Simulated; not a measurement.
Consider the isomerisation: `OC1=CCO1` → `O=C/C=C\O`.

Gas-phase electronic energies from the program, PBE0-D4/def2-TZVP geometries. CBS: MP2 limit from def2 TZ/QZ plus the TZ coupled-cluster correction, frozen cores. DFT in def2-TZVPP. Each species was taken in one conformer, which may not be the lowest.

```
             level  ΔE (kcal/mol)
       LDA (SPW92)          -31.1
        r2SCANh-D4          -33.0
           ωB97X-V          -29.6
SCS-MP2/def2-QZVPP          -30.1
```

(1) What does CCSD(T)/CBS give? (An estimate is asked.)

Largest T1 diagnostic among the species: 0.018.

Results:

(1) Computed: -30.7 kcal/mol. The listed levels differ from it by -0.4, -2.3, 1.1, 0.6 kcal/mol.

From r2SCAN to r2SCAN0 (25 % exact exchange), in def2-TZVPP and without D4, ΔE moves by +3.0 kcal/mol. Leaving LDA and LC-ωPBE aside and taking each functional with its dispersion term where it has one, the values, not all of them listed here, spread over 9.9 kcal/mol, from BLYP-D4 to PBE-QIDH. LDA lies +2.4 kcal/mol from PBE without D4. At CCSD(T), def2-SVP lies −3.3 kcal/mol from the extrapolated value and def2-TZVPP −0.3 kcal/mol.

CCSD(T)/CBS has its own doubt, a few kJ/mol and more with outer-core shells, so smaller differences from it don't rank the levels.

Wall-clock times of runs on species here (9 atoms): BLYP-D4/def2-TZVPP single point (2 runs), 1.5 to 3.7 s each; PBE0-D4/def2-TZVP vibrational analysis (2 runs), 84 s to 3.8 min each. They ran on 2 threads of Intel Xeon Platinum 8259CL (where recorded). Some hosts were shared, and the program was a development build.
